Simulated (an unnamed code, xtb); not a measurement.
## Ranking isomers of C4H3P

15 gas-phase structures of C4H3P, found in a search over its isomers (lower ones may exist). Each was relaxed with GFN2-xTB:

A. a singlet given by its coordinates
B. a singlet given by its coordinates
C. `C#CPC#C`, a singlet
D. `C=C=C=C=P`, a singlet
E. `C=C=CC#P`, a singlet
F. `C#CC1=PC1`, a singlet
G. `P#CC1=CC1`, a singlet
H. `P#CC1C=C1`, a singlet
I. `C#CC1=CP1`, a singlet
J. `C#CC#CP`, a singlet
K. `C=C=C1C=P1`, a singlet
L. `C#CP=C=C`, a singlet
M. `C#CCC#P`, a singlet
N. `C#C[C@@H]1C=P1`, a singlet
O. `C#CC=C=P`, a singlet

B (Å):

```xyz
8

C     0.7774    2.9374   -0.6110
C     0.4754    1.5361   -0.4797
C     0.2212    0.3540   -0.3626
C    -0.0607   -0.9472   -0.2327
P    -0.3797   -2.4724   -0.0802
H     1.8524    3.0791   -0.7306
H     0.2681    3.3516   -1.4824
H     0.4477    3.4759    0.2787
```

Close contacts (Å): C1–C2 1.44, C2–C3 1.21, C3–C4 1.34, C4–P5 1.57, C1–H6 1.09, C1–H7 1.09, C1–H8 1.09.

A (Å):

```xyz
8

C     1.9093    0.9194   -0.1523
C    -0.2395    2.2071   -0.9517
C    -0.5622    1.1012   -0.1857
C     0.6728    0.5602    0.0313
P     1.5014    2.3582   -1.1722
H     2.8844    0.5176   -0.0164
H    -0.9397    2.8846   -1.4044
H    -1.5136    0.7240    0.1260
```

Close contacts (Å): C1–C4 1.30, C1–P5 1.81, C2–C3 1.38, C2–P5 1.76, C3–C4 1.37, C1–H6 1.06, C2–H7 1.07, C3–H8 1.07.

**Question.** Which do you expect lowest at r2SCAN-D4/def2-SVP, and how would the others follow?

**Answer.** Calculated order at r2SCAN-D4/def2-SVP: B (0.0), E (9.2), D (20.9), M (22.2), G (23.6), F (24.7), K (26.5), A (30.3), J (30.3), L (30.5), H (30.6), O (30.7), N (32.2), I (34.5), C (42.8) kcal/mol. Less than 1 kcal/mol parts A and J; J and L; L and H; H and O, so the order within those pairs means little.

Energies above the lowest of each column, in kcal/mol; the last columns are at B3LYP-D3(BJ)/def2-SVP geometries and were run for some of them only (a dash: not run or not comparable):

```tsv
structure	GFN2-xTB	HF/STO-3G	r2SCAN-D4/def2-SVP	B3LYP-D3(BJ)/def2-SVP	CCSD(T)/def2-SVP + ΔMP2/def2-TZVPP
B	0.0	0.0	0.0	0.0	0.0
E	11.8	23.5	9.2	8.2	7.2
D	21.3	41.6	20.9	20.9	25.8
M	15.4	17.5	22.2	–	–
G	21.7	32.5	23.6	–	–
F	18.3	23.4	24.7	–	–
K	23.7	39.8	26.5	–	–
A	19.1	43.3	30.3	–	–
J	20.4	13.7	30.3	–	–
L	30.3	27.2	30.5	–	–
H	30.1	41.1	30.6	–	–
O	25.4	34.6	30.7	–	–
N	25.2	30.6	32.2	–	–
I	29.0	33.7	34.5	–	–
C	31.0	15.9	42.8	–	–
```

Every level run on B puts it lowest or level with the lowest. Some further structures that were screened fall inside this span and aren't listed. Frequencies (B3LYP-D3(BJ)/def2-SVP) were run for B, D, E alone. ΔMP2 is the change of the MP2 energy from the smaller to the larger basis.

Over these structures GFN2-xTB departs from r2SCAN-D4/def2-SVP by 3.8 kcal/mol on average once a common shift is removed. The r2SCAN-D4/def2-SVP energy: about 3.9 s on a shared host (unnamed code).

Hardware used for the timed runs behind this: one thread of Intel Xeon at 2.5 GHz (Skylake/Cascade Lake). The machines were shared with other jobs. The unnamed code was a development build.
